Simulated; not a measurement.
Rock-salt LiBr was calculated with r²SCAN (PAW).

Numerical settings: plane-wave cutoff 600 eV, 8×8×8 k mesh, finite displacements, scalar-relativistic PAW data made under PBE.

Computed at the level's own relaxed cell.

Harmonic phonon frequencies (cm⁻¹; i marks an imaginary mode; at Γ without the LO shift):

| q point | frequencies |
|---|---|
| Γ | ? |
| X | 81 81 119 169 169 190 |
| L | ? |

Problem. Some entries are withheld; supply them.

Solution. 
- Γ, frequencies: 0 0 0 159 159 159
- L, frequencies: 68 68 127 183 183 358

With the long-range field the LO mode at Γ lies at 335 cm⁻¹.

No imaginary mode appears at these points.
